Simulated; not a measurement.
Basis-set extrapolation for C3H5ClO, SMILES `C=C(Cl)OC` (PBE0-D4/def2-TZVP geometry, frozen core). Multiplicity 1, RHF reference.

```csv
,def2-TZVPP,def2-QZVPP
HF,-650.923645,-650.945142
MP2 correlation,-0.921029,-0.991403
CCSD(T) correlation,-1.002861,not run
```

Energies in hartree. Use E(X) = E(∞) + A·exp(−7.88·√X) for Hartree–Fock and E(X) = E(∞) + B·X^(−2.97) for correlation, with X = 3 and 4, and add CCSD(T) minus MP2 of the smaller set to the MP2 limit.

What is the CCSD(T) energy at the basis-set limit?

HF limit: -650.945142 + (-0.021497) × 0.13774 = -650.94810. MP2 limit: -0.991403 + (-0.070374) × 0.74074 = -1.04353. Higher-order term: -1.002861 − (-0.921029) = -0.08183. Total: -652.07346 hartree, 92.2 kcal/mol below CCSD(T)/def2-TZVPP.

Wall-clock times of runs on this molecule (10 atoms): PBE0-D4/def2-TZVPP single point, 2.1 s; CCSD(T)/def2-TZVPP single point, 1.7 min. They ran on 4 threads of Arm Neoverse V2. The hosts were shared with other jobs. The program was a development build.
